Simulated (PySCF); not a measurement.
PySCF input (BP86/def2-TZVPD):

```python
from pyscf import gto, scf, dft

mol = gto.M(
    atom='''
    Si    0.04390558   -0.06769682   -0.01869154
    H    -0.15716933    1.17845905   -0.86390070
    H    -0.74566751    0.21360056    1.24825763
    H     1.45766956    0.44463684    0.60925713
    H    -1.16951085   -0.88894093   -0.73193245
    ''',
    basis='def2-tzvpd',
    charge=-1,
    spin=1,
    verbose=4,
)

mf = dft.UKS(mol, xc='bp86').density_fit(auxbasis='def2-universal-jkfit')
mf.grids.level = 3
mf.conv_tol = 1e-9
mf.max_cycle = 100
mf.max_memory = 1500
mf.kernel()
if not mf.converged:
    mf = mf.newton()
    mf.kernel(mf.make_rdm1())
for _ in range(2):
    mo, _, stable, _ = mf.stability(return_status=True)
    if stable:
        break
    mf.kernel(mf.make_rdm1(mo, mf.mo_occ))
mf.analyze()
```

End of the output:

```
Extra cycle  E= -291.872963043211  delta_E= -3.92e-12  |g|= 3.67e-07  |ddm|= 1.38e-05
converged SCF energy = -291.872963043211  <S^2> = 0.75400487  2S+1 = 2.0040009
uhf_internal: lowest eigs of H = [0.16127981 0.20940694 0.22447887]
<class 'pyscf.df.df_jk.DFUKS'> wavefunction is stable in the internal stability analysis
**** SCF Summaries ****
Total Energy =                        -291.872963043210859
Nuclear Repulsion Energy =              20.148563908431754
One-electron Energy =                 -447.649501584770007
Two-electron Energy =                  135.627974633127366
Two-electron Coulomb Energy =          158.159207019281411
DFT Exchange-Correlation Energy =      -22.531232386154034
HOMO-LUMO gap [eV] =                     1.026379343109050
**** MO energy ****
                             alpha | beta                alpha | beta
MO #1   energy= -65.2207861694487  | -65.2195095097905  occ= 1 | 1
MO #2   energy= -4.82535387090116  | -4.82368297309753  occ= 1 | 1
MO #3   energy= -3.23610177772312  | -3.23408475217301  occ= 1 | 1
MO #4   energy= -3.23581230717011  | -3.23348699981902  occ= 1 | 1
MO #5   energy= -3.23440968261661  | -3.23284967550367  occ= 1 | 1
MO #6   energy= -0.261642089743857 | -0.252942130571805 occ= 1 | 1
MO #7   energy= -0.0998508774125707 | -0.0874250637516105 occ= 1 | 1
MO #8   energy= -0.089774519685753 | -0.085575958319748 occ= 1 | 1
MO #9   energy= -0.0485858492157512 | -0.0357009131110289 occ= 1 | 1
MO #10  energy= 0.0865718227151149 | 0.124290568182717  occ= 1 | 0
MO #11  energy= 0.146478467126339  | 0.15312897178854   occ= 0 | 0
MO #12  energy= 0.179623398240128  | 0.194945785395195  occ= 0 | 0
MO #13  energy= 0.211178480518205  | 0.22082622815687   occ= 0 | 0
MO #14  energy= 0.215378097228533  | 0.220929793708289  occ= 0 | 0
MO #15  energy= 0.217319955986255  | 0.22555927302427   occ= 0 | 0
MO #16  energy= 0.218653595465887  | 0.228075582362779  occ= 0 | 0
MO #17  energy= 0.235401437472613  | 0.236351395332674  occ= 0 | 0
MO #18  energy= 0.240009215897918  | 0.245281265143813  occ= 0 | 0
MO #19  energy= 0.264078893160688  | 0.285699288604391  occ= 0 | 0
MO #20  energy= 0.30602272980184   | 0.311407449207862  occ= 0 | 0
MO #21  energy= 0.309660210626799  | 0.321165347088467  occ= 0 | 0
MO #22  energy= 0.322784853709438  | 0.332652496992464  occ= 0 | 0
MO #23  energy= 0.366004471068703  | 0.372977791052745  occ= 0 | 0
MO #24  energy= 0.370978018093079  | 0.37859590731413   occ= 0 | 0
MO #25  energy= 0.376388720071839  | 0.388247315626769  occ= 0 | 0
MO #26  energy= 0.380461497928998  | 0.390532731915811  occ= 0 | 0
MO #27  energy= 0.400440655856322  | 0.417375902840115  occ= 0 | 0
MO #28  energy= 0.4073352433362    | 0.418135845675315  occ= 0 | 0
MO #29  energy= 0.420281987936388  | 0.423659573170817  occ= 0 | 0
MO #30  energy= 0.447006366434348  | 0.46114307586519   occ= 0 | 0
MO #31  energy= 0.479693798327403  | 0.488377639577773  occ= 0 | 0
MO #32  energy= 0.490482998398303  | 0.498233178776011  occ= 0 | 0
MO #33  energy= 0.52867692926443   | 0.542109530994722  occ= 0 | 0
MO #34  energy= 0.558830462971272  | 0.571315476611209  occ= 0 | 0
MO #35  energy= 0.586524041202405  | 0.596437884537993  occ= 0 | 0
MO #36  energy= 0.58818700906419   | 0.596681087672033  occ= 0 | 0
MO #37  energy= 0.594847608714805  | 0.600487940260681  occ= 0 | 0
MO #38  energy= 0.596299244616385  | 0.604764062724806  occ= 0 | 0
MO #39  energy= 0.60341013147358   | 0.615773458387494  occ= 0 | 0
MO #40  energy= 0.638582928886075  | 0.648083355837583  occ= 0 | 0
MO #41  energy= 0.701909866661904  | 0.718142996292517  occ= 0 | 0
MO #42  energy= 0.738121473564851  | 0.75983084543922   occ= 0 | 0
MO #43  energy= 0.793686135269994  | 0.803984917231922  occ= 0 | 0
MO #44  energy= 0.926727801731076  | 0.941814366712524  occ= 0 | 0
MO #45  energy= 1.16040009443268   | 1.17287166734475   occ= 0 | 0
MO #46  energy= 1.17645486957954   | 1.18733578574518   occ= 0 | 0
MO #47  energy= 1.18128943439976   | 1.1885736396104    occ= 0 | 0
MO #48  energy= 1.18318791682233   | 1.2022650593192    occ= 0 | 0
MO #49  energy= 1.226097720174     | 1.25471945255774   occ= 0 | 0
MO #50  energy= 1.25174188790096   | 1.27082004188704   occ= 0 | 0
MO #51  energy= 1.29437411285994   | 1.301426510668     occ= 0 | 0
MO #52  energy= 1.29461618300736   | 1.30203893348733   occ= 0 | 0
MO #53  energy= 1.29832886777529   | 1.30314563013914   occ= 0 | 0
MO #54  energy= 1.36401038008077   | 1.38033275260827   occ= 0 | 0
MO #55  energy= 1.37271274247025   | 1.38988455933962   occ= 0 | 0
MO #56  energy= 1.38341434569706   | 1.39307846526802   occ= 0 | 0
MO #57  energy= 1.62373522065318   | 1.64427367017788   occ= 0 | 0
MO #58  energy= 1.63215354402644   | 1.64538249665081   occ= 0 | 0
MO #59  energy= 1.66722415122433   | 1.68080578983971   occ= 0 | 0
MO #60  energy= 1.81083793864848   | 1.83200054915982   occ= 0 | 0
MO #61  energy= 1.87362807137807   | 1.89849407644903   occ= 0 | 0
MO #62  energy= 2.00699909500368   | 2.01478626727335   occ= 0 | 0
MO #63  energy= 2.07392886860784   | 2.08335314610011   occ= 0 | 0
MO #64  energy= 2.08002679229993   | 2.08563049838541   occ= 0 | 0
MO #65  energy= 2.11528680922685   | 2.13097112738682   occ= 0 | 0
MO #66  energy= 2.12262012255452   | 2.14295750424699   occ= 0 | 0
MO #67  energy= 2.19161611675855   | 2.19523747739245   occ= 0 | 0
MO #68  energy= 2.3146785904279    | 2.34086909307238   occ= 0 | 0
MO #69  energy= 2.56807475945208   | 2.57750458354546   occ= 0 | 0
MO #70  energy= 2.61976762679982   | 2.62303189548746   occ= 0 | 0
MO #71  energy= 2.84593746227551   | 2.87068674604674   occ= 0 | 0
MO #72  energy= 2.89177752877364   | 2.89344228203845   occ= 0 | 0
MO #73  energy= 2.97131559624433   | 2.99571336763108   occ= 0 | 0
MO #74  energy= 2.99669068330561   | 2.99740030165631   occ= 0 | 0
MO #75  energy= 3.16104831026704   | 3.18492531586792   occ= 0 | 0
MO #76  energy= 6.28149759829005   | 6.292646712691     occ= 0 | 0
MO #77  energy= 6.31466293950795   | 6.31565460410195   occ= 0 | 0
MO #78  energy= 6.33280358837927   | 6.33910253446333   occ= 0 | 0
MO #79  energy= 10.449077314583    | 10.4533880061719   occ= 0 | 0

To work with the spin densities directly, `use mulliken_meta_spin()` only printing them here.

 ** Mulliken spin pop alpha/beta on meta-lowdin orthogonal AOs **
 ** Mulliken Spin Density (per AO)  **
spin_pop of  0 Si 1s        0.00000
spin_pop of  0 Si 2s        0.00000
spin_pop of  0 Si 3s        0.12840
spin_pop of  0 Si 4s        0.00106
spin_pop of  0 Si 5s        0.00714
spin_pop of  0 Si 6s        0.00478
spin_pop of  0 Si 2px      -0.00000
spin_pop of  0 Si 2py      -0.00000
spin_pop of  0 Si 2pz      -0.00001
spin_pop of  0 Si 3px       0.08720
spin_pop of  0 Si 3py       0.24436
spin_pop of  0 Si 3pz       0.03402
spin_pop of  0 Si 4px       0.00499
spin_pop of  0 Si 4py       0.01195
spin_pop of  0 Si 4pz       0.00083
spin_pop of  0 Si 5px       0.00013
spin_pop of  0 Si 5py       0.00013
spin_pop of  0 Si 5pz      -0.00007
spin_pop of  0 Si 6px       0.00001
spin_pop of  0 Si 6py       0.00001
```
